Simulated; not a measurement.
## Two structures, one formula

Two relaxed structures of C₂H₄OS, closed shell (PBE0-D4/def2-TZVP; forces vanish, vibrations not checked).

A:

```
8
angstrom
O -0.7034 1.6703 -0.7415
C -0.6633 0.3982 -0.3062
C 0.4297 -0.2908 0.0196
S 0.3252 -1.9976 0.4096
H 0.1916 2.0230 -0.7932
H -1.6532 -0.0404 -0.2500
H 1.4159 0.1615 -0.0506
H 0.6575 -1.9243 1.7122
```

B:

O1  (-0.448, 1.679, -0.686)
C2  (-0.765, 0.410, -0.166)
C3  (0.421, -0.499, -0.118)
S4  (0.722, -1.583, 1.029)
H5  (0.114, 2.135, -0.054)
H6  (-1.492, -0.031, -0.860)
H7  (1.102, -0.375, -0.965)
H8  (-1.241, 0.459, 0.820)
(Å)

Program: an electronic-structure code. Basis: def2-TZVPP. Cores are frozen in the correlated methods. B3LYP uses VWN-RPA correlation.

**Question.** Which structure is lower at CCSD(T), and by how much? (Judge from chemistry; the value comes from the calculation.)

**Answer.** Computed: A, by 0.153 eV (electronic energy, against the other). By their contacts, A is C₂H₄OS (OC=CS) and B is C₂H₄OS (OCC=S).

All methods give the same order:

```tsv
method	E(B) − E(A) (eV)
PBE-D4	0.273
r2SCAN-D4	0.277
PBE0-D4	0.279
B3LYP-D4	0.237
wB97M-V	0.239
HF	0.226
MP2	0.167
CCSD	0.169
CCSD(T)	0.153
```

No T1 diagnostic of these runs exceeds 0.015. The restricted Hartree–Fock reference is unstable towards an unrestricted one at one or more of these structures.

For scale, one of the runs: CCSD(T)/def2-TZVPP, 191 basis functions, launched by `dft run in.yaml --threads 2 --pin off --events-out ev --progress --plain --max-ram 4352MiB`. Time: 72 s of wall clock on 2 CPU threads of an Arm Neoverse V2; the host was shared. Peak host memory: 2.1 GiB.
